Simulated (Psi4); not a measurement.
**N2H3 (hydrazinyl radical): UM06-L/def2-TZVP (sweep point 3)**

Aim: the vertical ionisation energy of N2H3 (hydrazinyl radical) at UM06-L/def2-TZVP (sweep point 3), from 2 runs. Input form: a Python script.

The results are computed with Psi4 1.11.

4 further runs of the same task are left out: 4 set aside as unsound or not needed.

**1. The system as given**

The species is N2H3 (5 atoms), meant as a doublet with charge 0. As SMILES, `[NH]N`. The coordinates come from a GFN2-xTB relaxation. This is one conformer, not always the lowest.

Bond lengths: N1–N2 1.335 Å, N1–H3 1.020 Å, N2–H4 1.011 Å, N2–H5 1.017 Å. Angles: N1–N2–H4 112.8°, N1–N2–H5 121.7°, N2–N1–H3 109.8°, H4–N2–H5 116.1°.

**2. A single-point energy at UM06-L/def2-TZVP (sweep point 3)**

Contents of run.py:

```python
import psi4

psi4.set_memory('1600 MB')
psi4.set_num_threads(1)
psi4.set_output_file('h3n2.out', False)

molecule = psi4.geometry("""
0 2
N     -0.33064538    -1.52213660     0.84519891
N     -0.23861572     0.47615429    -0.69141299
H      1.42060161    -1.86922260     1.57053248
H     -1.97111663     1.09188375    -1.20696808
H      1.11975722     1.82330225    -0.51735032
units bohr
symmetry c1
""")

options = {'basis': 'def2-TZVP', 'reference': 'uks', 'puream': True, 'scf_type': 'pk', 'dft_radial_points': 35, 'dft_spherical_points': 110, 'maxiter': 150}
psi4.set_options(options)

energy_value = psi4.energy("m06-l", molecule=molecule)
print(f'total energy {energy_value:.8f} hartree = {energy_value * 27.211386:.5f} eV')
```

On the command line:

```console
python run.py
```

h3n2.out:

```text
[...]
  Running in c1 symmetry.
[...]
  Nuclear repulsion =   36.700927768882657
[...]
  Multiplicity = 2
[...]
  Nalpha       = 9
  Nbeta        = 8
[...]
    Number of basis functions: 80
[...]
   @UKS iter   1:  -111.03975704559878   -2.16276e-01   8.64181e-03 ADIIS/DIIS
[...]
   @UKS iter  10:  -111.25394089026767   -9.73974e-09   2.10277e-07 DIIS
[...]
   @S^2 Observed:                7.552772029E-01
[...]
    Orbital Energies [Eh]
    ---------------------
    Alpha Occupied:
       1A    -14.220792     2A    -14.171470     3A     -0.951560
       4A     -0.704248     5A     -0.516223     6A     -0.442789
       7A     -0.353684     8A     -0.255780     9A     -0.144042
    Alpha Virtual:
      10A      0.030507    11A      0.066482    12A      0.101369
      13A      0.227460    14A      0.306315    15A      0.335527
      16A      0.346300    17A      0.361970    18A      0.388873
      19A      0.412573    20A      0.428725    21A      0.452410
      22A      0.484950    23A      0.520922    24A      0.572484
      25A      0.840405    26A      0.945758    27A      1.019050
[...]
  @UKS Final Energy:  -111.25394089026767
   => Energetics <=
    Nuclear Repulsion Energy =             36.7009277688826572
    One-Electron Energy =                -222.9982151571323072
    Two-Electron Energy =                  89.9497118373394926
    DFT Exchange-Correlation Energy =     -14.9063653393575137
    Empirical Dispersion Energy =           0.0000000000000000
    VV10 Nonlocal Energy =                  0.0000000000000000
    Total Energy =                       -111.2539408902676712
[...]
 Multipole Moments:
 ------------------------------------------------------------------------------------
     Multipole            Electronic (a.u.)      Nuclear  (a.u.)        Total (a.u.)
 ------------------------------------------------------------------------------------
 L = 1.  Multiply by 2.5417464519 to convert [e a0] to [Debye]
 Dipole X            :         -0.1960981            0.6373496            0.4412515
 Dipole Y            :         -0.2757490            1.1710979            0.8953488
 Dipole Z            :          0.0087249           -0.1721823           -0.1634575
 Magnitude           :                                                    1.0114696
[...]
```

On the terminal:

```text
total energy -111.25394089 hartree = -3027.37393 eV
```

It took 3.6 s on 1 thread of INTEL XEON PLATINUM 8581C at 2.10GHz (Emerald Rapids), shared host; peak memory 0.39 GiB.

**3. The singlet cation, same level**

Contents of calc.py:

```python
import psi4

psi4.set_memory('1600 MB')
psi4.set_num_threads(1)
psi4.core.set_output_file('h3n2.out', False)

m = psi4.geometry("""
1 1
N     -0.33064538    -1.52213660     0.84519891
N     -0.23861572     0.47615429    -0.69141299
H      1.42060161    -1.86922260     1.57053248
H     -1.97111663     1.09188375    -1.20696808
H      1.11975722     1.82330225    -0.51735032
units au
symmetry c1
""")

psi4.set_options(dict(puream=True, scf_type='pk', dft_radial_points=35, dft_spherical_points=110))

result = psi4.energy('m06-l/def2-TZVP')
print(f'm06-l/def2-TZVP energy: {result:.10f} Eh')
for k, v in sorted(psi4.core.scalar_variables().items()):
    print(f'{k:45s} {v:18.10f}')
```

On the command line:

```console
python calc.py
```

h3n2.out:

```text
[...]
  Running in c1 symmetry.
[...]
  Nuclear repulsion =   36.700927768882657
[...]
  Multiplicity = 1
[...]
  Nalpha       = 8
  Nbeta        = 8
[...]
    Number of basis functions: 80
[...]
   @RKS iter   1:  -110.90572910769228   -8.22477e-02   4.45131e-03 DIIS/ADIIS
[...]
   @RKS iter   8:  -110.95510894020290   -3.57723e-08   7.77313e-07 DIIS
[...]
    Orbital Energies [Eh]
    ---------------------
    Doubly Occupied:
       1A    -14.600779     2A    -14.575738     3A     -1.296546
       4A     -1.034464     5A     -0.848933     6A     -0.778405
       7A     -0.677321     8A     -0.584526
[...]
  @RKS Final Energy:  -110.95510894020290
   => Energetics <=
    Nuclear Repulsion Energy =             36.7009277688826572
    One-Electron Energy =                -217.0336448644933398
    Two-Electron Energy =                  83.9095267910276306
    DFT Exchange-Correlation Energy =     -14.5319186356198475
    Empirical Dispersion Energy =           0.0000000000000000
    VV10 Nonlocal Energy =                  0.0000000000000000
    Total Energy =                       -110.9551089402029049
[...]
 Multipole Moments:
 ------------------------------------------------------------------------------------
     Multipole            Electronic (a.u.)      Nuclear  (a.u.)        Total (a.u.)
 ------------------------------------------------------------------------------------
 L = 1.  Multiply by 2.5417464519 to convert [e a0] to [Debye]
 Dipole X            :         -0.1045213            0.6373496            0.5328283
 Dipole Y            :         -0.3022120            1.1710979            0.8688859
 Dipole Z            :          0.0504549           -0.1721823           -0.1217275
 Magnitude           :                                                    1.0264922
[...]
```

Standard output:

```text
m06-l/def2-TZVP energy: -110.9551089402 Eh
CURRENT ENERGY                                   -110.9551089402
CURRENT REFERENCE ENERGY                         -110.9551089402
DD SOLVATION ENERGY                                 0.0000000000
DFT FUNCTIONAL TOTAL ENERGY                      -110.9551089402
DFT TOTAL ENERGY                                 -110.9551089402
DFT VV10 ENERGY                                     0.0000000000
DFT XC ENERGY                                     -14.5319186356
GRID ELECTRONS ALPHA                                8.0000697175
GRID ELECTRONS BETA                                 8.0000697175
GRID ELECTRONS TOTAL                               16.0001394351
NUCLEAR REPULSION ENERGY                           36.7009277689
ONE-ELECTRON ENERGY                              -217.0336448645
PCM POLARIZATION ENERGY                             0.0000000000
PE ENERGY                                           0.0000000000
SCF ITERATION ENERGY                             -110.9551089402
SCF ITERATIONS                                      8.0000000000
SCF TOTAL ENERGY                                 -110.9551089402
TWO-ELECTRON ENERGY                                83.9095267910
XC GRID RADIAL POINTS                              35.0000000000
XC GRID SPHERICAL POINTS                          110.0000000000
XC GRID TOTAL POINTS                            18937.0000000000
```

Wall time 2.4 s (1 thread of INTEL XEON PLATINUM 8581C at 2.10GHz (Emerald Rapids), shared host); peak memory 0.39 GiB.

**4. Results**

At UM06-L/def2-TZVP (sweep point 3):

| quantity | value |
| --- | --- |
| doublet N2H3: total energy | -111.25394 Eh |
| doublet N2H3: dipole moment | 2.57 D |
| doublet N2H3: HOMO energy (highest over α and β) | -3.92 eV |
| doublet N2H3: LUMO energy (lowest over α and β) | -1.66 eV |
| doublet N2H3: ⟨S²⟩ | 0.755 |
| singlet cation: total energy | -110.95511 Eh |
| singlet cation: HOMO energy | -15.91 eV |
| singlet cation: LUMO energy | -12.28 eV |
| singlet cation: HOMO–LUMO gap | 3.63 eV |
| vertical ionisation energy (to the singlet cation) | 8.132 eV |

In words: Removing an electron at fixed nuclei costs 8.13 eV (188 kcal/mol). Only the singlet of the ionised species was computed; a triplet could lie lower.
